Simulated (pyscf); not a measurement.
Four-centre exchange: H₃C–SiH: [singlet] + hydrogen chloride (HCl) → H₃C–Si:–Cl [singlet] + hydrogen (H₂)

Gas phase, singlet surface, charge 0. Bonds broken: Si2–H6, Cl7–H8. Bonds formed: Si2–Cl7, H6–H8. Optimised with ωB97X-D3(BJ)/def2-SVP in PySCF.

Transition state (Å):

```xyz
8

C     -1.5097    -0.6948     0.1376
Si    -0.4163     0.7417     0.7489
H     -1.3731    -0.9836    -0.9150
H     -2.5647    -0.3961     0.2833
H     -1.3387    -1.5823     0.7695
H     -0.5559     1.5909    -0.6348
Cl     1.4886     0.0801    -0.7131
H      0.3702     1.0006    -0.9812
```

One imaginary mode, 830i cm⁻¹; descent along it reached the two sides named, in the forms told below.

```csv
bond,change,reactant side (Å),saddle,product side
Si2–H6,breaks,1.534,1.630,3.0
Cl7–H8,breaks,1.287,1.473,3.1
Si2–Cl7,forms,2.7,2.491,2.106
H6–H8,forms,2.9,1.152,0.761
```

Electronic energies relative to the separated reactants (kJ/mol):

```tsv
level	barrier	reaction energy	reverse barrier
ωB97X-D3(BJ)/def2-TZVP	-15.7	-135.8	120.2
PBE/def2-TZVP	-39.1	-131.1	92.0
r²SCAN/def2-TZVP	-35.1	-135.6	100.5
B3LYP-D3(BJ)/def2-TZVP	-16.5	-131.2	114.7
PBE0-D3(BJ)/def2-TZVP	-30.8	-129.0	98.2
M06-2X/def2-TZVP	-11.9	-136.5	124.6
ωB97M-D3(BJ)/def2-TZVP	-9.6	-127.8	118.2
HF/def2-TZVP	67.3	-107.5	174.7
```

With ωB97M-D3(BJ)/def2-TZVP energies and thermal terms (ideal gas, 1 atm, RRHO with modes under 100 cm⁻¹ raised to 100, one conformer, R ln 2 for chiral ones without a mode under 150 cm⁻¹), in kJ/mol:

```tsv
T (K)	ΔH‡	ΔG‡	ΔH	ΔG
298	-10.3	32.9	-130.8	-124.6
600	-11.8	77.6	-128.1	-119.4
900	-10.9	122.2	-126.3	-115.5
1200	-9.3	166.3	-125.5	-112.1
```

On the reactant side the descent ends in a complex, 30.8 kJ/mol under the separated species and 15.1 kJ/mol under the saddle at ωB97X-D3(BJ)/def2-TZVP. At ωB97X-D3(BJ)/def2-TZVP, B3LYP-D3(BJ), PBE0-D3(BJ), M06-2X, ωB97M-D3(BJ) the saddle lies under the separated reactants, which points to a path from their complex (located at ωB97X-D3(BJ) alone). At PBE and r²SCAN this geometry lies under the reactants too. All energies in the table of levels are single points on ωB97X-D3(BJ)/def2-SVP geometries; the other levels' own saddles were not sought and may differ in place and height. One saddle was located; it need not be the lowest between these sides.
